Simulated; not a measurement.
Geometry optimisation, RKS BLYP/def2-SVP.

The input (input.yaml):

```yaml
crystal:
  periodic: [false, false, false]
  atoms:
    - { symbol: C, position_ang: [-0.42729, 1.14723, -0.51994] }
    - { symbol: S, position_ang: [0.25087, 0.72614, 1.13078] }
    - { symbol: S, position_ang: [1.39519, -0.88168, 0.75686] }
    - { symbol: O, position_ang: [0.41583, -2.21011, 0.97009] }
    - { symbol: H, position_ang: [0.38326, 1.1864, -1.23975] }
    - { symbol: H, position_ang: [-0.8904, 2.12267, -0.42009] }
    - { symbol: H, position_ang: [-1.17044, 0.41073, -0.80884] }
    - { symbol: H, position_ang: [0.04296, -2.50138, 0.13088] }
basis:
  gaussian: { orbitals: def2-SVP }
hamiltonian:
  xc: blyp
relax:
  f_tol: 0.02
  max_steps: 40
```

Launched with:

```bash
$ dft run input.yaml --threads 1 --pin off --max-ram 2048MiB --backend cpu --events-out ev --progress --plain --runs-dir out
```

Question: Where does it end, and by what steps?

Answer: It converged. After 6 steps the energy has fallen by 0.141 eV; O4 moved furthest, 0.11 Å.

```json
{"step": "0", "energy less start (eV)": "0.0000", "largest force component (eV/Å)": "1.335", "accepted": "yes"}
{"step": "1", "energy less start (eV)": "-0.0986", "largest force component (eV/Å)": "0.857", "accepted": "yes"}
{"step": "2", "energy less start (eV)": "-0.0706", "largest force component (eV/Å)": "1.777", "accepted": "no"}
{"step": "3", "energy less start (eV)": "-0.1379", "largest force component (eV/Å)": "0.210", "accepted": "yes"}
{"step": "4", "energy less start (eV)": "-0.1410", "largest force component (eV/Å)": "0.052", "accepted": "yes"}
{"step": "5", "energy less start (eV)": "-0.1414", "largest force component (eV/Å)": "0.023", "accepted": "yes"}
{"step": "6", "energy less start (eV)": "-0.1414", "largest force component (eV/Å)": "0.010", "accepted": "yes"}
```

```xyz
8
Properties=species:S:1:pos:R:3
C -0.431 1.172 -0.534
S 0.283 0.760 1.132
S 1.437 -0.939 0.802
O 0.421 -2.313 1.015
H 0.372 1.264 -1.289
H -0.943 2.148 -0.416
H -1.170 0.410 -0.844
H 0.030 -2.500 0.133
```

Whether the end is a true minimum wasn't checked by a vibrational analysis.

Time of the run: 19 s on 1 thread of Arm Neoverse V1, on a shared host, peak memory 0.12 GiB.
